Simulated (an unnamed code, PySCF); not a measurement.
Process, species as SMILES: F[C](F)F → F[C-](F)F (an electron is taken up)
Geometries: B3LYP-D3(BJ)/def2-TZVP minima from the unnamed code.
Geometry of the first species:
```
C
F 1 1.3212
F 1 1.3212 2 111.37
F 1 1.3212 2 111.37 3 -124.97
```
Charge 0, spin multiplicity 2.

Wanted: adiabatic electron affinity (0 K, with B3LYP-D3(BJ) harmonic zero-point energies from PySCF), positive where the reaction releases energy, in eV. Cores are frozen in the correlated levels unless marked. Open shells are spin-unrestricted. Spin-orbit coupling is left out. Non-relativistic. Anions need diffuse functions: aug- sets have them; def2-D sets add few; the other sets have none. CBS(X,Y): correlation extrapolated as X^-3; Hartree-Fock from the larger set. The bracket is a focal-point correction in the basis named.

RI-MP2/CBS(aug-cc-pVTZ,aug-cc-pVQZ)+[CCSD(T)-MP2]/aug-cc-pVTZ (unnamed code) gives 1.81 eV.

### Question
Another calculation gave 1.69 eV. Which level was it?
(A) r2SCAN0/def2-TZVPD (unnamed code)
(B) HF/def2-TZVPD (PySCF)
(C) BP86/def2-TZVPD (PySCF)
(D) PW6B95/def2-TZVPD (PySCF)

### Answer
D, PW6B95/def2-TZVPD (PySCF). The others give 1.34 (r2SCAN0), 1.84 (BP86), 0.24 (HF) eV.
